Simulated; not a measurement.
The same path of C3H6N2O (12 atoms, charge 0, multiplicity 1) was run 3 times with different band settings. Lost on the way: C3–H10. Made: N4–H10.

Level of theory: RKS B3LYP-D4/6-31G*.

Relaxed end points:

```xyz
12
Properties=species:S:1:pos:R:3
C -0.478 -1.035 1.037
N 0.417 -0.101 0.370
C 0.962 -0.328 -1.009
N 0.504 1.041 -1.402
C -0.021 1.080 -0.220
O -0.777 1.995 0.394
H 0.094 -1.910 1.359
H -1.311 -1.372 0.398
H -0.894 -0.552 1.925
H 2.046 -0.470 -1.028
H 0.444 -1.127 -1.550
H -0.910 2.722 -0.240
```

```xyz
12
Properties=species:S:1:pos:R:3
C -0.713 -1.093 1.080
N 0.116 -0.312 0.197
C 1.020 -0.672 -0.797
N 0.836 0.598 -1.403
C -0.075 0.942 -0.390
O 0.002 2.123 0.320
H -0.088 -1.828 1.595
H -1.515 -1.619 0.547
H -1.158 -0.427 1.825
H 1.569 1.213 -1.731
H 0.898 -1.596 -1.369
H -0.815 2.616 0.159
```

Common settings: movable images 7; climbing image yes; optimiser quadratic models (default); start path through a guess of the saddle point; end points relaxed.

| run | spring | force threshold | iteration limit |
| --- | --- | --- | --- |
| 1 | 5.0 eV/Å² | 0.03 eV/Å | 53 |
| 2 | 20.0 eV/Å² | 0.03 eV/Å | 52 |
| 3 | 5.0 eV/Å² | 0.5 eV/Å | 45 |

Q: What does each run give, and how far can it be trusted?

A: Run 1: converged after 38 iterations, highest image 3.006 eV above the first end. Neighbouring images differ by up to 2.2 eV, so the band resolves the path poorly. A vibrational analysis at the climbing image gives one clearly imaginary mode, 1410i cm⁻¹: a first-order saddle point.
Run 2: converged after 37 iterations, highest image 3.006 eV above the first end. Neighbouring images differ by up to 2.2 eV, so the band resolves the path poorly. Another band between the same ends (7 images) ends at a top of the same energy, where a vibrational analysis finds 1 clearly imaginary mode.
Run 3: converged after 8 iterations, highest image 3.027 eV above the first end. The threshold of 0.5 eV/Å is loose, so the images may lie well off the minimum-energy path. Neighbouring images differ by up to 1.5 eV, so the band resolves the path poorly. The order of the stationary point at the top wasn't checked.
The orbitals stay closed-shell, which can raise the energy where a bond breaks towards radicals; this wasn't checked here.

Wall-clock times: B3LYP-D4/6-31G* relaxation (2 runs, 12 atoms), 22 to 60 s each; B3LYP-D4/6-31G* vibrational analysis, 2.3 min; B3LYP-D4/6-31G* path search (3 runs, 12 atoms), 2.5 to 11 min each. They ran on 2 threads of Arm Neoverse V2. Launch command: `dft run input.yaml --threads 2 --pin off --max-ram 3072MiB --backend cpu --events-out ev --progress --plain --runs-dir out`. The times give a sense of scale, and aren't a controlled comparison. The hosts were shared, so the times are rough. The program was a development build.
